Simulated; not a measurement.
System: hydrogen atom, H, charge 0, multiplicity 2.

Property: electron affinity (to the singlet state of charge -1; a negative value means that the extra electron is unbound and the number depends on the basis; each state is the SCF solution reached for its spin; for the singlet the Hartree-Fock reference is unstable and T1 is 0.025), in eV. Open shells are spin-unrestricted. No spin-orbit coupling. No relativistic terms. Anions need diffuse functions: aug- sets have them; def2-D sets add few. Basis-set limits of correlation are two-point, X^-3; Hartree-Fock from the larger set.

```csv
level,program,electron affinity (eV),minus last row
HF/def2-SVPD,unnamed code,-1.37,-2.12
HF/aug-cc-pVTZ,unnamed code,-0.33,-1.08
HF/def2-QZVPPD,unnamed code,-0.61,-1.36
SVWN5/def2-TZVPD,unnamed code,0.12,-0.63
PBE/def2-TZVPD,unnamed code,-0.06,-0.81
r2SCAN/def2-TZVPD,unnamed code,0.03,-0.72
B3LYP/def2-TZVPD,unnamed code,0.20,-0.55
wB97X/def2-TZVPD,unnamed code,0.10,-0.65
MP2/aug-cc-pVTZ,unnamed code,0.44,-0.31
MP2/aug-cc-pVQZ,unnamed code,0.47,-0.28
MP2/def2-QZVPPD,unnamed code,0.12,-0.63
"MP2/CBS(aug-cc-pVTZ,aug-cc-pVQZ)",unnamed code,0.49,-0.26
SCS-MP2/def2-QZVPPD,unnamed code,0.27,-0.48
CCSD/aug-cc-pVDZ,unnamed code,0.67,-0.08
CCSD/def2-SVPD,unnamed code,-0.55,-1.30
CCSD(T)/aug-cc-pVDZ,unnamed code,0.67,-0.08
CCSD(T)/def2-SVPD,unnamed code,-0.55,-1.30
CCSD(T)/aug-cc-pVTZ,unnamed code,0.73,-0.02
CCSD(T)/aug-cc-pVQZ,unnamed code,0.74,-0.01
CCSD(T)/def2-QZVPPD,unnamed code,0.37,-0.38
"CCSD(T)/CBS(aug-cc-pVTZ,aug-cc-pVQZ)",unnamed code,0.75,0.00
```

The program is an electronic-structure code.
